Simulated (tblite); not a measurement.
**C2H3FN2 (SMILES [H]/N=C(/F)N=C) at GFN1-xTB**

What is the vertical ionisation energy of C2H3FN2 at GFN1-xTB? 

The results are computed with tblite 0.8.0.

22 further runs of the same task are left out: 22 set aside as unsound or not needed.

## (1) The molecule

C2H3FN2 has 8 atoms, charge 0, and is taken as a singlet. As SMILES, `[H]/N=C(/F)N=C`. Geometry: relaxed at GFN2-xTB. This is one conformer, not always the lowest.

Bond lengths: C1–N2 1.261 Å, N2–C3 1.379 Å, C3–N4 1.248 Å, C3–F5 1.350 Å, C1–H6 1.081 Å, C1–H7 1.091 Å, N4–H8 1.013 Å. Angles: C1–N2–C3 122.2°, N2–C3–N4 126.8°, N2–C3–F5 116.2°, N4–C3–F5 117.0°, N2–C1–H6 117.6°, N2–C1–H7 124.7°, C3–N4–H8 114.6°, H6–C1–H7 117.7°.

## (2) Energy and gradient at GFN1-xTB

Input file start.xyz:

```xyz
8
start geometry
C     -0.451000     1.373500     0.029530
N     -0.561220     0.138740     0.262320
C      0.400510    -0.771200    -0.122480
N      0.415300    -1.993610     0.127410
F      1.423240    -0.282540    -0.855000
H     -1.252960     2.018240     0.359830
H      0.397090     1.837770    -0.476950
H     -0.370960    -2.320900     0.675330
```

Input file script.py:

```python
import json
import numpy as np
from tblite.interface import Calculator
from tblite.interface import symbols_to_numbers

symbols = list(map(str, np.loadtxt("start.xyz", skiprows=2, usecols=0, dtype=str, ndmin=1)))
numbers = np.array(symbols_to_numbers(symbols))
positions = np.loadtxt("start.xyz", skiprows=2, usecols=(1, 2, 3), ndmin=2) / 0.5291772

calculator = Calculator("GFN1-xTB", numbers, positions, charge=0, uhf=0)
calculator.set("accuracy", 0.1)
calculator.add("spin-polarization", 1.0)
res = calculator.singlepoint()

print(f"Energy: {res.get('energy') * 2625.4996:.8f} kJ/mol")
eps = np.atleast_2d(res.get("orbital-energies")) * 27.211386
occ = np.atleast_2d(res.get("orbital-occupations"))
filled = occ.sum(axis=0) if eps.shape[0] == 1 else occ[0]
homo = np.nonzero(filled > 0.5)[0].max()
print("  MO   occupation   energy/eV")
for i in range(max(0, homo - 4), min(eps.shape[1], homo + 5)):
    print(f"{i + 1:4d} {filled[i]:10.4f} {eps[0, i]:12.4f}")
mu = res.get("dipole") * 2.541746
print(f"dipole: {np.linalg.norm(mu):.4f} D, components " + " ".join(f"{c:.4f}" for c in mu))
q = res.get("charges")
g = res.get("gradient")
print("atom     charge      dE/dx        dE/dy        dE/dz   (Eh/bohr)")
for i, s in enumerate(symbols):
    print(f"{s:<2}{i + 1:<3} {q[i]:9.4f} {g[i, 0]:12.7f} {g[i, 1]:12.7f} {g[i, 2]:12.7f}")
print(f"gradient norm {np.linalg.norm(g):.6f} Eh/bohr")
out = {k: np.asarray(res.get(k)).tolist() for k in ("energy", "gradient", "charges", "dipole", "orbital-energies", "orbital-occupations")}
out.update(symbols=symbols, positions=(positions * 0.529177210903).tolist())
json.dump(out, open("results.json", "w"))
```

Launch:

```
$ python script.py
```

Log:

```text
------------------------------------------------------------
  cycle        total energy    energy error   density error
------------------------------------------------------------
      1     -17.03184282932  -1.7198111E+01   4.8909320E-01
      2     -17.29417942100  -2.6233659E-01   2.5889060E-01
      3     -17.31155588273  -1.7376462E-02   1.4598474E-01
      4     -17.31465577417  -3.0998914E-03   3.9467809E-02
      5     -17.31809147807  -3.4357039E-03   4.1511052E-03
      6     -17.31811818184  -2.6703768E-05   3.0945861E-03
      7     -17.31814188015  -2.3698310E-05   8.2783870E-04
      8     -17.31814356595  -1.6858003E-06   4.1422999E-04
      9     -17.31814406224  -4.9629281E-07   5.7820449E-05
     10     -17.31814407135  -9.1148138E-09   1.6188300E-05
     11     -17.31814407202  -6.6521011E-10   7.3857039E-07
------------------------------------------------------------

 total:                                   0.009 sec
Energy: -45468.78033383 kJ/mol
  MO   occupation   energy/eV
  10     1.0000     -14.5249
  11     1.0000     -14.2898
  12     1.0000     -12.8187
  13     1.0000     -12.6051
  14     1.0000     -12.2516
  15     0.0000      -8.9378
  16     0.0000      -6.0587
  17     0.0000      -3.7591
  18     0.0000      -2.6176
dipole: 3.2822 D, components -1.8768 2.5670 0.8129
atom     charge      dE/dx        dE/dy        dE/dz   (Eh/bohr)
C 1      0.1798   -0.0039569   -0.0065875    0.0029779
N 2     -0.3293    0.0051954    0.0110660   -0.0041999
C 3      0.5189   -0.0086716   -0.0007055    0.0053803
N 4     -0.4144   -0.0046870    0.0015205    0.0024116
F 5     -0.2567    0.0069520   -0.0007027   -0.0043072
H 6      0.0379    0.0005010   -0.0034256    0.0001443
H 7      0.0413    0.0002397   -0.0003961    0.0000917
H 8      0.2226    0.0044274   -0.0007691   -0.0024987
gradient norm 0.021813 Eh/bohr
```

Wall time 0.35 s (1 thread of Intel Xeon at 2.70GHz, shared host).

## (3) The doublet cation at the same level

Input file job.py:

```python
import json
import numpy as np
from tblite.interface import Calculator

symbols = ["C", "N", "C", "N", "F", "H", "H", "H"]
numbers = np.array([6, 7, 6, 7, 9, 1, 1, 1])
positions = np.array([  # bohr
    [-0.852266, 2.595539, 0.055804],
    [-1.060552, 0.262181, 0.495713],
    [0.756854, -1.457357, -0.231454],
    [0.784803, -3.767377, 0.240770],
    [2.689534, -0.533923, -1.615716],
    [-2.367751, 3.813921, 0.679980],
    [0.750391, 3.472882, -0.901305],
    [-0.701013, -4.385865, 1.276189],
])

calculator = Calculator("GFN1-xTB", numbers, positions, charge=1, uhf=1)
calculator.set("accuracy", 0.1)
calculator.add("spin-polarization", 1.0)
wfn = calculator.singlepoint()

print(f"total energy: {wfn.get('energy') * 2625.4996:.8f} kJ/mol")
eps = np.atleast_2d(wfn.get("orbital-energies")) * 27.211386
occ = np.atleast_2d(wfn.get("orbital-occupations"))
filled = occ.sum(axis=0) if eps.shape[0] == 1 else occ[0]
homo = np.nonzero(filled > 0.5)[0].max()
print(f"HOMO {eps[0, homo]:.4f} eV")
if homo + 1 < eps.shape[1]:
    print(f"LUMO {eps[0, homo + 1]:.4f} eV, gap {eps[0, homo + 1] - eps[0, homo]:.4f} eV")
mu = wfn.get("dipole") * 2.541746
print(f"|mu|: {np.linalg.norm(mu):.4f} D, components " + " ".join(f"{c:.4f}" for c in mu))
q = wfn.get("charges")
g = wfn.get("gradient")
print("atom     charge      dE/dx        dE/dy        dE/dz   (Eh/bohr)")
for i, s in enumerate(symbols):
    print(f"{s:<2}{i + 1:<3} {q[i]:9.4f} {g[i, 0]:12.7f} {g[i, 1]:12.7f} {g[i, 2]:12.7f}")
print(f"gradient norm {np.linalg.norm(g):.6f} Eh/bohr")
out = {k: np.asarray(wfn.get(k)).tolist() for k in ("energy", "gradient", "charges", "dipole", "orbital-energies", "orbital-occupations")}
out.update(symbols=symbols, positions=(positions * 0.529177210903).tolist())
json.dump(out, open("results.json", "w"))
```

Launch:

```
$ python job.py
```

Log:

```text
------------------------------------------------------------
  cycle        total energy    energy error   density error
------------------------------------------------------------
      1     -16.42849894469  -1.6594767E+01   4.5606533E-01
      2     -16.45590992699  -2.7410982E-02   3.6336337E-01
      3     -16.65852319341  -2.0261327E-01   2.2092640E-01
      4     -16.70039113151  -4.1867938E-02   1.3557287E-01
      5     -16.72732349242  -2.6932361E-02   6.9571904E-02
      6     -16.73908370835  -1.1760216E-02   1.6734895E-02
      7     -16.73751167961   1.5720287E-03   2.7225235E-02
      8     -16.73972076027  -2.2090807E-03   2.8591864E-03
      9     -16.73966218067   5.8579606E-05   5.1631711E-03
     10     -16.73972486839  -6.2687723E-05   1.1192424E-03
     11     -16.73972749792  -2.6295265E-06   4.4034073E-04
     12     -16.73972810070  -6.0278042E-07   1.3182917E-04
     13     -16.73972806501   3.5686469E-08   1.6869329E-04
     14     -16.73972811959  -5.4577463E-08   8.8588743E-05
     15     -16.73972814143  -2.1840481E-08   9.5572154E-06
     16     -16.73972814160  -1.7229240E-10   2.7091972E-06
     17     -16.73972814162  -2.2012614E-11   6.4854980E-07
------------------------------------------------------------

 total:                                   0.012 sec
total energy: -43950.14953994 kJ/mol
HOMO -19.6640 eV
LUMO -16.2130 eV, gap 3.4510 eV
|mu|: 2.8085 D, components -2.0117 1.6896 0.9931
atom     charge      dE/dx        dE/dy        dE/dz   (Eh/bohr)
C 1      0.2422    0.0031004    0.0176667   -0.0040645
N 2     -0.1237    0.0007498   -0.0351321    0.0033488
C 3      0.5473   -0.0501184    0.0339730    0.0268595
N 4     -0.1668    0.0116344   -0.0229992   -0.0052765
F 5     -0.1500    0.0312386   -0.0010222   -0.0183317
H 6      0.1731    0.0046087   -0.0058817   -0.0006659
H 7      0.1683   -0.0019520   -0.0022870    0.0004308
H 8      0.3096    0.0007386    0.0156824   -0.0023005
gradient norm 0.091072 Eh/bohr
```

It took 0.32 s on 1 thread of Intel Xeon at 2.70GHz, shared host.

## (4) Summary of results

At GFN1-xTB:

| quantity | value |
| --- | --- |
| singlet C2H3FN2: total energy | -17.31814 Eh |
| singlet C2H3FN2: dipole moment | 3.28 D |
| singlet C2H3FN2: HOMO energy | -12.25 eV |
| singlet C2H3FN2: LUMO energy | -8.94 eV |
| singlet C2H3FN2: HOMO–LUMO gap | 3.31 eV |
| singlet C2H3FN2: largest force on an atom | 0.665 eV/Å |
| doublet cation: total energy | -16.73973 Eh |
| doublet cation: HOMO energy (as the program lists it) | -19.66 eV |
| doublet cation: LUMO energy (as the program lists it) | -16.21 eV |
| doublet cation: largest force on an atom | 3.406 eV/Å |
| vertical ionisation energy (to the doublet cation) | 15.739 eV |

In words: Removing an electron at fixed nuclei costs 15.74 eV (363 kcal/mol). The largest force (singlet C2H3FN2) is 0.66 eV/Å: the shape isn't a stationary point for this species at this level. xTB total energies overstate such differences by several eV unless an empirical shift is taken off; none is applied here. Mulliken charges (doublet cation) run from -0.17 on N4 to +0.55 on C3.
